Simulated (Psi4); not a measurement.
# CH4FSi (SMILES C[SiH]F): UB2PLYP/aug-cc-pVDZ (density fitting for correlation)

What is the vertical electron affinity of CH4FSi at UB2PLYP/aug-cc-pVDZ (density fitting for correlation)? Input form: a Python script.

The calculation is run with Psi4 1.11.

### 1 Starting point

The species is CH4FSi (7 atoms), meant as a doublet with charge 0. SMILES: `C[SiH]F`. The shape is that of a PBE0-D4/def2-TZVP optimisation.

Bond lengths: C1–Si2 1.864 Å, Si2–F3 1.609 Å, C1–H4 1.091 Å, C1–H5 1.093 Å, C1–H6 1.094 Å, Si2–H7 1.494 Å. Angles: C1–Si2–F3 108.7°, C1–Si2–H7 111.7°, F3–Si2–H7 106.7°, Si2–C1–H4 111.5°, Si2–C1–H5 109.9°, Si2–C1–H6 110.0°, H4–C1–H5 108.4°, H4–C1–H6 108.5°, H5–C1–H6 108.5°.

### 2 A single-point energy at UB2PLYP/aug-cc-pVDZ (density fitting for correlation)

Input file run.py:

```python
import psi4

psi4.set_memory('1600 MB')
psi4.set_num_threads(1)
psi4.set_output_file('run.log', False)

molecule = psi4.geometry("""
0 2
C     -1.23493602     0.73604833    -0.56313839
Si     1.73363475    -1.12268629    -0.19672049
F      1.21074753    -3.42569552     1.71889488
H     -2.73046528    -0.39268509    -1.42504247
H     -0.88854922     2.38275567    -1.76065783
H     -1.89104893     1.39518480     1.28425787
H      3.80080615     0.42707810     0.94240642
units au
symmetry c1
""")

psi4.set_options({
    'reference': 'uks',
    'puream': True,
    'e_convergence': 1e-09,
    'd_convergence': 1e-08,
    'scf_type': 'pk',
    'dft_radial_points': 99,
    'dft_spherical_points': 590,
    'num_frozen_docc': 7,
    'maxiter': 200,
})

energy_value, wavefunction = psi4.energy("b2plyp/aug-cc-pVDZ", molecule=molecule, return_wfn=True)
print(f'b2plyp/aug-cc-pVDZ energy: {energy_value:.10f} Eh')
```

Run with:

```sh
$ python run.py
```

run.log:

```text
h
    h
    h

    -----------------------------------------------------------------------

    Memory:     1.5 GiB
    Threads:    1
                ecpint, einsums, f̶o̶r̶t̶e̶, gauxc, gcp, g̶d̶m̶a̶, geometric, g̶p̶u̶_̶d̶f̶c̶c̶,
                i̶n̶t̶e̶g̶r̶a̶t̶o̶r̶x̶x̶, i̶p̶i̶, libefp, m̶d̶i̶, m̶p̶2̶d̶, m̶r̶c̶c̶, ooo,
                o̶p̶e̶n̶f̶e̶r̶m̶i̶o̶n̶p̶s̶i̶4̶, pcmsolver, p̶s̶i̶4̶f̶o̶c̶k̶c̶i̶, p̶s̶i̶x̶a̶s̶,
                p̶y̶e̶i̶n̶s̶u̶m̶s̶, r̶e̶s̶p̶, s̶i̶m̶i̶n̶t̶, s̶n̶s̶m̶p̶2̶,
                v̶2̶r̶d̶m̶_̶c̶a̶s̶s̶c̶f̶

   => Loading Basis Set <=

    Name: AUG-CC-PVDZ
    Role: ORBITAL
    Keyword: BASIS

         ---------------------------------------------------------
                                   SCF
                              UKS Reference
                        1 Threads,   1525 MiB Core
         ---------------------------------------------------------

  ==> Geometry <==

    Molecular point group: c1
    Full point group: C1

    Geometry (in Bohr), charge = 0, multiplicity = 2:

       Center              X                  Y                   Z               Mass
    ------------   -----------------  -----------------  -----------------  -----------------
         C           -2.107259732284     2.066341850178    -0.871493591728    12.000000000000
         SI           0.861311037716     0.207607230178    -0.505075691728    27.976926534650
         F            0.338423817716    -2.095401999822     1.410539678272    18.998403162730
         H           -3.602788992284     0.937608430178    -1.733397671728     1.007825032230
         H           -1.760872932284     3.713049190178    -2.069013031728     1.007825032230
         H           -2.763372642284     2.725478320178     0.975902668272     1.007825032230
         H            2.928482437716     1.757371620178     0.634051218272     1.007825032230

  Running in c1 symmetry.

  Rotational constants: A =      0.75453  B =      0.22857  C =      0.18675 [cm^-1]
  Rotational constants: A =  22620.26888  B =   6852.29572  C =   5598.55578 [MHz]
  Nuclear repulsion =  106.882452003914793

  Charge       = 0
  Multiplicity = 2
  Electrons    = 33
  Nalpha       = 17
  Nbeta        = 16

  ==> Algorithm <==

  SCF Algorithm Type is PK.
  DIIS enabled.
  MOM disabled.
  Fractional occupation disabled.
  Guess Type is SAD.
  Energy threshold   = 1.00e-09
  Density threshold  = 1.00e-08
  Integral threshold = 1.00e-12

  ==> Primary Basis <==

  Basis Set: AUG-CC-PVDZ
    Blend: AUG-CC-PVDZ
    Number of shells: 49
    Number of basis functions: 109
    Number of Cartesian functions: 115
    Spherical Harmonics?: true
    Max angular momentum: 2

  ==> DFT Potential <==

   => LibXC <=

    Version 7.1.2

   => Composite Functional: B2PLYP <=

    B2PLYP Double Hybrid Exchange-Correlation Functional

    Deriv               =              1
    GGA                 =           TRUE
    Meta                =          FALSE

    Exchange Hybrid     =           TRUE
    MP2 Hybrid          =           TRUE

   => Exchange Functionals <=

    0.4700     XC_GGA_X_B88

   => Exact (HF) Exchange <=

    0.5300               HF

   => Correlation Functionals <=

    0.7300     XC_GGA_C_LYP

   => MP2 Correlation <=

    0.2700       MP2

   => LibXC Density Thresholds  <==

    XC_GGA_C_LYP:  1.00E-14
    XC_GGA_X_B88:  1.00E-15

   => Molecular Quadrature <=

    Radial Scheme          =       TREUTLER
    Pruning Scheme         =           NONE
    Nuclear Scheme         =       TREUTLER

    Blocking Scheme        =         OCTREE
    BS radius alpha        =              1
    Pruning alpha          =              1
    Radial Points          =             99
    Spherical Points       =            590
    Total Points           =         393601
    Total Blocks           =           2815
    Max Points             =            256
    Max Functions          =            109
    Weights Tolerance      =       1.00E-15

  ==> Integral Setup <==

  Using in-core PK algorithm.
   Calculation information:
      Number of atoms:                   7
      Number of AO shells:              49
      Number of primitives:            131
      Number of atomic orbitals:       115
      Number of basis functions:       109

      Integral cutoff                 1.00e-12
      Number of threads:                 1

  Performing in-core PK
  Using 35946020 doubles for integral storage.
  We computed 748717 shell quartets total.
  Whereas there are 750925 unique shell quartets.

  ==> DiskJK: Disk-Based J/K Matrices <==

    J tasked:                  Yes
    K tasked:                  Yes
    wK tasked:                  No
    Memory [MiB]:             1076
    Schwarz Cutoff:          1E-12

  Cached 5.6% of DFT collocation blocks in 0.064 [GiB].

  Minimum eigenvalue in the overlap matrix is 4.9653615359E-04.
  Reciprocal condition number of the overlap matrix is 5.1245801197E-05.
    Using symmetric orthogonalization.

  ==> Pre-Iterations <==

  SCF Guess: Superposition of Atomic Densities via on-the-fly atomic UHF (no occupation information).

   -------------------------
    Irrep   Nso     Nmo
   -------------------------
     A        109     109
   -------------------------
    Total     109     109
   -------------------------

  ==> Iterations <==

                        Total Energy        Delta E     RMS |[F,P]|

   @UKS iter SAD:  -428.79542900473717   -4.28795e+02   0.00000e+00
   @UKS iter   1:  -429.28104115364914   -4.85612e-01   5.97022e-03 ADIIS/DIIS
   @UKS iter   2:  -429.32641311496059   -4.53720e-02   5.32229e-03 ADIIS/DIIS
   @UKS iter   3:  -429.48404869930806   -1.57636e-01   5.02383e-04 ADIIS/DIIS
   @UKS iter   4:  -429.48498211506524   -9.33416e-04   2.60459e-04 ADIIS/DIIS
   @UKS iter   5:  -429.48534940886299   -3.67294e-04   3.21254e-05 DIIS
   @UKS iter   6:  -429.48536271080428   -1.33019e-05   7.84312e-06 DIIS
   @UKS iter   7:  -429.48536383720460   -1.12640e-06   2.36683e-06 DIIS
   @UKS iter   8:  -429.48536398685269   -1.49648e-07   8.10848e-07 DIIS
   @UKS iter   9:  -429.48536400514854   -1.82959e-08   2.72809e-07 DIIS
   @UKS iter  10:  -429.48536400702699   -1.87845e-09   8.39380e-08 DIIS
   @UKS iter  11:  -429.48536400720059   -1.73600e-10   2.84736e-08 DIIS
   @UKS iter  12:  -429.48536400722026   -1.96678e-11   8.67827e-09 DIIS
  Energy and wave function converged.

  ==> Post-Iterations <==

   Electrons on quadrature grid:
      Nalpha   =   16.9999992530 ; deviation = -7.470e-07
      Nbeta    =   15.9999995496 ; deviation = -4.504e-07
      Ntotal   =   32.9999988026 ; deviation = -1.197e-06

   @Spin Contamination Metric:   2.074897818E-03
   @S^2 Expected:                7.500000000E-01
   @S^2 Observed:                7.520748978E-01
   @S   Expected:                5.000000000E-01
   @S   Observed:                5.000000000E-01

    Orbital Energies [Eh]
    ---------------------

    Alpha Occupied:

       1A    -67.297634     2A    -25.365641     3A    -10.624043
       4A     -5.681365     5A     -3.938645     6A     -3.934710
       7A     -3.931647     8A     -1.355178     9A     -0.824163
      10A     -0.633647    11A     -0.540920    12A     -0.536057
      13A     -0.509202    14A     -0.486186    15A     -0.475181
      16A     -0.394093    17A     -0.263902

    Alpha Virtual:

      18A      0.011514    19A      0.025320    20A      0.030832
      21A      0.037427    22A      0.055043    23A      0.059674
      24A      0.067141    25A      0.100497    26A      0.103791
      27A      0.113382    28A      0.121410    29A      0.130699
      30A      0.138588    31A      0.155641    32A      0.167086
      33A      0.181394    34A      0.187579    35A      0.212381
      36A      0.248287    37A      0.252429    38A      0.272637
      39A      0.288974    40A      0.306646    41A      0.315034
      42A      0.323290    43A      0.346485    44A      0.360343
      45A      0.369609    46A      0.374516    47A      0.395393
      48A      0.419583    49A      0.433195    50A      0.448952
      51A      0.455061    52A      0.464454    53A      0.484784
      54A      0.489993    55A      0.500818    56A      0.538577
      57A      0.554348    58A      0.582516    59A      0.589120
      60A      0.623038    61A      0.629054    62A      0.656904
      63A      0.658535    64A      0.688317    65A      0.721117
      66A      0.799526    67A      0.837678    68A      0.848868
      69A      0.898696    70A      0.915342    71A      0.934634
      72A      0.981644    73A      0.991104    74A      1.157063
      75A      1.195376    76A      1.262828    77A      1.269699
      78A      1.330273    79A      1.348958    80A      1.432129
      81A      1.460754    82A      1.508354    83A      1.594920
      84A      1.607770    85A      1.626097    86A      1.707432
      87A      1.724484    88A      1.804796    89A      1.843810
      90A      1.873137    91A      1.937091    92A      1.955576
      93A      1.965855    94A      2.019639    95A      2.053073
      96A      2.067100    97A      2.161322    98A      2.248474
      99A      2.358973   100A      2.380537   101A      2.625549
     102A      2.725567   103A      2.734512   104A      2.902695
     105A      4.646307   106A      4.657971   107A      4.737693
     108A      4.783904   109A      4.834563

    Beta Occupied:

       1A    -67.293568     2A    -25.362995     3A    -10.622598
       4A     -5.675669     5A     -3.932238     6A     -3.929101
       7A     -3.924757     8A     -1.348683     9A     -0.818095
      10A     -0.619120    11A     -0.534679    12A     -0.521866
      13A     -0.495217    14A     -0.479335    15A     -0.469082
      16A     -0.382285

    Beta Virtual:

      17A     -0.040204    18A      0.013498    19A      0.028165
      20A      0.032173    21A      0.040015    22A      0.056643
      23A      0.062928    24A      0.071931    25A      0.106568
      26A      0.109636    27A      0.119767    28A      0.122502
      29A      0.134038    30A      0.146063    31A      0.164596
      32A      0.177675    33A      0.184668    34A      0.192525
      35A      0.217045    36A      0.253539    37A      0.256241
      38A      0.277744    39A      0.292895    40A      0.314920
      41A      0.322441    42A      0.328009    43A      0.351021
      44A      0.364576    45A      0.371647    46A      0.377962
      47A      0.399235    48A      0.422650    49A      0.439572
      50A      0.453353    51A      0.459626    52A      0.471910
      53A      0.489674    54A      0.492675    55A      0.503144
      56A      0.542393    57A      0.557679    58A      0.589341
      59A      0.594335    60A      0.626322    61A      0.633100
      62A      0.662329    63A      0.669994    64A      0.703954
      65A      0.741556    66A      0.804709    67A      0.848716
      68A      0.856472    69A      0.909448    70A      0.922779
      71A      0.940026    72A      0.984189    73A      0.995462
      74A      1.165674    75A      1.199478    76A      1.266290
      77A      1.270926    78A      1.334735    79A      1.352193
      80A      1.436029    81A      1.463437    82A      1.511221
      83A      1.601842    84A      1.609887    85A      1.628332
      86A      1.711042    87A      1.726135    88A      1.811814
      89A      1.847328    90A      1.877727    91A      1.941267
      92A      1.960650    93A      1.970818    94A      2.021255
      95A      2.056295    96A      2.068810    97A      2.167873
      98A      2.250657    99A      2.361165   100A      2.382509
     101A      2.627056   102A      2.727610   103A      2.736073
     104A      2.908548   105A      4.650706   106A      4.663036
     107A      4.743390   108A      4.785364   109A      4.838058

    Final Occupation by Irrep:
              A
    DOCC [    16 ]
    SOCC [     1 ]
    NA   [    17 ]
    NB   [    16 ]

  @UKS Final Energy:  -429.48536400722026

   => Energetics <=

    Nuclear Repulsion Energy =            106.8824520039147927
    One-Electron Energy =                -806.4134815620402605
    Two-Electron Energy =                 288.3585715000323262
    DFT Exchange-Correlation Energy =     -18.3129059491270425
    Empirical Dispersion Energy =           0.0000000000000000
    VV10 Nonlocal Energy =                  0.0000000000000000
    Total Energy =                       -429.4853640072202552

  UHF NO Occupations:
  HONO-2 :   15  A 1.9998820
  HONO-1 :   16  A 1.9992104
  HONO-0 :   17  A 1.0000000
  LUNO+0 :   18  A 0.0007896
  LUNO+1 :   19  A 0.0001180
  LUNO+2 :   20  A 0.0000754
  LUNO+3 :   21  A 0.0000223

Computation Completed

Properties will be evaluated at   0.000000,   0.000000,   0.000000 [a0]

Properties computed using the SCF density matrix

 Multipole Moments:

 ------------------------------------------------------------------------------------
     Multipole            Electronic (a.u.)      Nuclear  (a.u.)        Total (a.u.)
 ------------------------------------------------------------------------------------

 L = 1.  Multiply by 2.5417464519 to convert [e a0] to [Debye]
 Dipole X            :          2.5162723           -2.7379416           -0.2216693
 Dipole Y            :         -4.9822670            5.5794419            0.5971748
 Dipole Z            :          1.4486542           -1.7976209           -0.3489667
 Magnitude           :                                                    0.7263146

 ------------------------------------------------------------------------------------

	total time  =         26 seconds =       0.43 minutes

   => Loading Basis Set <=

    Name: (AUG-CC-PVDZ AUX)
    Role: RIFIT
    Keyword: DF_BASIS_MP2

	 --------------------------------------------------------
	                          DF-MP2
	      2nd-Order Density-Fitted Moller-Plesset Theory
	              UMP2 Wavefunction,   1 Threads

	 --------------------------------------------------------

	 --------------------------------------------------------
	                 NBF =   109, NAUX =   328
	 --------------------------------------------------------
	   CLASS    FOCC     OCC    AOCC    AVIR     VIR    FVIR
	   ALPHA       7      17      10      92      92       0
	    BETA       7      16       9      93      93       0
	 --------------------------------------------------------

	-----------------------------------------------------------
	 ==================> DF-MP2 Energies <====================
	-----------------------------------------------------------
	 Reference Energy          =    -429.4853640072202552 [Eh]
	 Singles Energy            =      -0.0000000000000000 [Eh]
	 Same-Spin Energy          =      -0.1322800611384530 [Eh]
	 Opposite-Spin Energy      =      -0.4064708229264213 [Eh]
	 Correlation Energy        =      -0.5387508840648743 [Eh]
	 Total Energy              =    -430.0241148912851372 [Eh]
	-----------------------------------------------------------
	 ================> DF-SCS-MP2 Energies <==================
	-----------------------------------------------------------
	 SCS Same-Spin Scale       =       0.3333333333333333 [-]
	 SCS Opposite-Spin Scale   =       1.2000000000000000 [-]
	 SCS Same-Spin Energy      =      -0.0440933537128177 [Eh]
	 SCS Opposite-Spin Energy  =      -0.4877649875117055 [Eh]
	 SCS Correlation Energy    =      -0.5318583412245231 [Eh]
	 SCS Total Energy          =    -430.0172223484447613 [Eh]
	-----------------------------------------------------------

    B2PLYP Energy Summary
    ---------------------
    DFT Reference Energy                  =  -429.4853640072202552
    Scaled MP2 Correlation                =    -0.1454627386975161
    @Final double-hybrid DFT total energy =  -429.6308267459177728

	total time  =          0 seconds =       0.00 minutes
```

The script printed:

```text
b2plyp/aug-cc-pVDZ energy: -429.6308267459 Eh
```

It took 26 s on 1 thread of Intel Xeon 6975P-C (Granite Rapids), shared host; peak memory 0.65 GiB.

(Continued in part 2 of 2.)
